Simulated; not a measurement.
# CH3AlO: energy of protonation at one site

Wanted for CH3AlO: the energy of protonation at one site.

Program: an electronic-structure code through its Python package. Level of theory: Hartree-Fock/cc-pVDZ. These are calculated values, not measurements.

**1. The system**

Bond lengths: C1–Al2 1.997 Å, Al2–O3 1.567 Å, C1–H4 1.096 Å, C1–H5 1.096 Å, C1–H6 1.095 Å. Angles: C1–Al2–O3 179.9°, Al2–C1–H4 111.2°, Al2–C1–H5 111.4°, Al2–C1–H6 111.2°, H4–C1–H5 107.6°, H4–C1–H6 107.6°, H5–C1–H6 107.6°.

The script holds or builds the structure itself.

**2. The code**

Contents of pa_ch3alo.py:

```python
'''Proton affinity of CH3AlO at one site.'''

import logging
import sys

import dft as az
import numpy as np

logging.basicConfig(stream=sys.stdout, format='%(name)s: %(message)s')
logger = logging.getLogger('dft_job')
logger.setLevel(logging.INFO)

molecule = (
    az.Crystal.molecule()
    .atom('C', (-0.41799, 0.50419, -0.31872))
    .atom('Al', (0.72762, -0.87886, 0.55535))
    .atom('O', (1.62646, -1.96344, 1.24287))
    .atom('H', (0.05068, 1.49358, -0.2742))
    .atom('H', (-1.3965, 0.57875, 0.16861))
    .atom('H', (-0.59026, 0.26579, -1.37391))
)

model = (
    molecule.calculation()
    .basis(gaussian='cc-pVDZ')
    .functional('hf')
)
symbols = [site.symbol for site in molecule.cartesian_sites]
start = np.array([site.position_ang for site in molecule.cartesian_sites], dtype=float)
r = model.relax(force_tolerance=0.01).run(threads=1).report
end = np.array(r['positions_ang'])

# put the proton on the side away from the neighbours, slightly off axis
away = sum((end[2] - end[j]) / np.linalg.norm(end[2] - end[j]) for j in [1]) + np.array([0.15, 0.1, -0.2])
proton = end[2] + 1.0 * away / np.linalg.norm(away)
acid = az.Crystal.molecule()
for symbol, place in zip(symbols, end):
    acid = acid.atom(symbol, place.tolist())
acid = acid.atom('H', proton.tolist())
protonated = acid.calculation()
protonated = protonated.basis(gaussian='cc-pVDZ')
protonated = protonated.functional('hf').charge(1)
protonated = protonated.relax(force_tolerance=0.01, max_steps=80)
after = protonated.run(threads=1).report
xyz = np.array(after['positions_ang'])
reach = np.linalg.norm(xyz[:-1] - xyz[-1], axis=1)
logger.info(f'base {r["free_energy_ev"]:.5f} eV, protonated {after["free_energy_ev"]:.5f} eV')
logger.info(f'the proton ends {reach.min():.3f} A from {symbols[reach.argmin()]}{reach.argmin()}')
logger.info(f'electronic proton affinity {23.060548 * (r["free_energy_ev"] - after["free_energy_ev"]):.1f} kcal/mol')
```

**3. Running it**

Command:

```bash
$ python pa_ch3alo.py
```

Log:

```text
dft_job: base -9697.31471 eV, protonated -9708.42301 eV
dft_job: the proton ends 0.943 A from O2
dft_job: electronic proton affinity 256.2 kcal/mol
```

Wall time 12 s (1 thread of Arm Neoverse V1, shared host); peak memory 0.19 GiB.

**4. What the script built**

Run 2 starts from these 7 atoms:

```xyz
7

C    -0.416    0.502   -0.318
Al    0.702   -0.847    0.536
O     1.617   -1.952    1.236
H     0.064    1.482   -0.265
H    -1.386    0.563    0.180
H    -0.580    0.252   -1.369
H     2.367   -2.566    1.483
```

**5. Run by run**

From the records of these 2 runs:

```
run             system  energy (eV)  SCF cycles in all  CPU time (s)
  1             CH3AlO   -9697.3147                 39           3.9
  2  CH4AlO, charge +1   -9708.4230                 55           7.5
```

Totals carry meaning only in balanced differences at one level of theory.

**6. How the relaxation of run 1 went**

The steps of the relaxation:

| step | energy from step 1 (eV) | largest force component (eV/Å) |
| --- | --- | --- |
| 1 | 0.0000 | 1.5649 |
| 2 | -0.0378 | 0.5891 |
| 3 | -0.0434 | 0.0243 |
| 4 | -0.0435 | 0.0051 |

Step 1 is the start.

Before: Bond lengths: C1–Al2 1.997 Å, Al2–O3 1.567 Å, C1–H4 1.096 Å, C1–H5 1.096 Å, C1–H6 1.095 Å. Angles: C1–Al2–O3 179.9°, Al2–C1–H4 111.2°, Al2–C1–H5 111.4°, Al2–C1–H6 111.2°, H4–C1–H5 107.6°, H4–C1–H6 107.6°, H5–C1–H6 107.6°.

After: Bond lengths: C1–Al2 1.949 Å, Al2–O3 1.596 Å, C1–H4 1.092 Å, C1–H5 1.092 Å, C1–H6 1.092 Å. Angles: C1–Al2–O3 180.0°, Al2–C1–H4 110.4°, Al2–C1–H5 110.4°, Al2–C1–H6 110.4°, H4–C1–H5 108.5°, H4–C1–H6 108.5°, H5–C1–H6 108.5°.

**7. The relaxation of run 2, step by step**

Relaxation path:

| step | energy from step 1 (eV) | largest force component (eV/Å) |
| --- | --- | --- |
| 1 | 0.0000 | 2.9095 |
| 2 | -0.1065 | 0.7859 |
| 3 | -0.1131 | 0.0930 |
| 4 | -0.1201 | 0.0182 |
| 5 | -0.1196 | 0.1252 |
| 6 | -0.1202 | 0.0119 |
| 7 | -0.1203 | 0.0011 |

Step 1 is the start. Step 5 was tried and not accepted.

Before: Bond lengths: C1–Al2 1.949 Å, Al2–O3 1.596 Å, C1–H4 1.092 Å, C1–H5 1.092 Å, C1–H6 1.092 Å, O3–H7 1.000 Å. Angles: C1–Al2–O3 180.0°, Al2–C1–H4 110.4°, Al2–C1–H5 110.4°, Al2–C1–H6 110.4°, H4–C1–H5 108.5°, H4–C1–H6 108.5°, H5–C1–H6 108.5°, Al2–O3–H7 164.4°.

After: Bond lengths: C1–Al2 1.933 Å, Al2–O3 1.619 Å, C1–H4 1.091 Å, C1–H5 1.091 Å, C1–H6 1.091 Å, O3–H7 0.943 Å. Angles: C1–Al2–O3 180.0°, Al2–C1–H4 109.0°, Al2–C1–H5 109.0°, Al2–C1–H6 109.0°, H4–C1–H5 109.9°, H4–C1–H6 109.9°, H5–C1–H6 109.9°, Al2–O3–H7 179.7°.

**8. Results**

| quantity | value |
| --- | --- |
| electronic proton affinity | 256.2 kcal/mol |
| runs compared | 2 |
| moves of the relaxation of run 1 | 3 |
| energy gained in run 1 | 0.043 eV |
| last largest force component of run 1 | 0.0051 eV/Å |
| moves of the relaxation of run 2 | 5 |
| energy gained in run 2 | 0.120 eV |
| last largest force component of run 2 | 0.0011 eV/Å |

**Reading.** Run 1: The relaxation took 3 moves; the largest shift is 0.045 Å, of atom 2 (Al). Run 2: After 5 moves the largest shift is 0.129 Å, of atom 7 (H). Reading the output:
- The proton is put on one chosen atom, which needn't be the most basic site, so the molecule's proton affinity can be higher; the ends are stationary points, not checked by frequencies, and zero-point and thermal terms count only where printed.
